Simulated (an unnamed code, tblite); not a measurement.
Forces on C4H5⁺ at its PBE-D4/def2-SVP geometry. Total charge 1; singlet.

The xTB rows come from tblite. Another isomer (singlet) lies 0.44 eV lower at PBE0-D4/def2-TZVP; other spin states weren't run for this one.

GFN1-xTB (tblite), largest force 0.74 eV/Å:

```xyz
9
positions Å, forces eV/Å
C     0.244    0.826    0.222   -0.289   -0.087    0.123
C    -0.557   -0.649   -0.243   -0.130    0.207    0.216
C     0.864   -0.550    0.258   -0.281    0.255   -0.324
C    -0.699    0.628   -0.787   -0.006   -0.151    0.489
H     0.228    1.585    1.029    0.046   -0.524   -0.504
H    -1.475    1.212   -1.302    0.584   -0.389    0.227
H    -1.356   -1.331    0.110    0.558    0.419   -0.207
H     1.122   -0.999    1.235   -0.091    0.206   -0.497
H     1.629   -0.721   -0.522   -0.392    0.062    0.477
```

GFN2-xTB (tblite), largest force 0.86 eV/Å:

```
C -0.312 -0.099 0.290
C -0.174 0.156 0.370
C -0.228 0.212 -0.279
C -0.310 0.046 0.390
H 0.116 -0.528 -0.614
H 0.708 -0.449 0.205
H 0.629 0.416 -0.316
H -0.059 0.207 -0.555
H -0.369 0.040 0.510
```

PBE-D4/def2-TZVP (unnamed code), largest force 0.40 eV/Å:

```
C -0.140 0.225 0.066
C -0.272 -0.018 -0.011
C 0.275 -0.164 0.047
C -0.069 -0.016 0.171
H 0.008 -0.262 -0.281
H 0.281 -0.211 0.186
H 0.277 0.235 -0.124
H -0.103 0.152 -0.306
H -0.257 0.060 0.251
```

Wall-clock with 9 atoms in the input: PBE-D4/def2-TZVP single point in the unnamed code, 0.9 s on 4 threads, ran on Arm Neoverse V2. Time covers all that its run computed. The hosts were shared with other jobs. The unnamed code was a development build.
